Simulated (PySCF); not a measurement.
CH2Cl2, triplet, at the geometry of the source list (a higher spin typed on purpose: for a closed-shell molecule this is an excited state) (in this run its highest filled SCF level lies above zero, so its values depend strongly on the basis, on diffuse functions most of all). Base run: DF-CAMB3LYP/STO-3G in PySCF.

PySCF was given this input:
```python
from pyscf import gto, scf, dft

mol = gto.Mole()
mol.atom = '''
    Cl   -1.449200    0.862500   -0.041200
    C    -0.002200   -0.155500    0.009000
    Cl    1.473300    0.819800   -0.055700
    H    -0.005700   -0.711500    0.945800
    H    -0.016200   -0.815300   -0.857800
'''
mol.basis = 'sto-3g'
mol.charge = 0
mol.spin = 2
mol.verbose = 4
mol.build()

mf = dft.UKS(mol)
mf.xc = 'camb3lyp'
mf = mf.density_fit(auxbasis='def2-universal-jkfit')
mf.kernel()
```

Variants of this job, named by their change:

| change | basis functions | E (Eh) | HOMO (eV) | dipole (D) | core-seconds (rough) |
|---|---|---|---|---|---|
| base | 25 | -948.84117 | 0.01 | 1.99 | 3 |
| basis = pcseg-0 | 39 | -958.22725 | -3.03 | 1.85 | 7 |
| basis = def2-SV(P) | 54 | -959.10708 | -2.73 | 1.13 | 6 |
| basis = 6-31G* | 54 | -959.40549 | -3.29 | 1.92 | 5 |
| basis = pcseg-1 | 60 | -959.41156 | -3.53 | 1.56 | 8 |
| basis = 6-31G** | 60 | -959.40851 | -3.30 | 1.92 | 5 |
| basis = def2-SVP | 60 | -959.11210 | -2.74 | 1.14 | 6 |
| basis = aug-pcseg-1 | 95 | -959.42207 | -3.71 | 0.83 | 20 |
| basis = 6-311+G(2d,p) | 109 | -959.50032 | -3.75 | 1.02 | 10 |
| basis = def2-TZVP | 117 | -959.49863 | -3.45 | 1.40 | 10 |
| basis = cc-pVTZ | 126 | -959.51127 | -3.48 | 1.29 | 10 |
| basis = def2-TZVPP | 143 | -959.50008 | -3.46 | 1.38 | 20 |
| basis = def2-TZVPD | 147 | -959.50795 | -3.76 | 1.17 | 20 |

Totals compare only among sets that treat the same electrons; sets with core potentials leave the core out.

Open shells are given as the SCF converged; they aren't shown to be the lowest states, and a large step between rows can be another state.
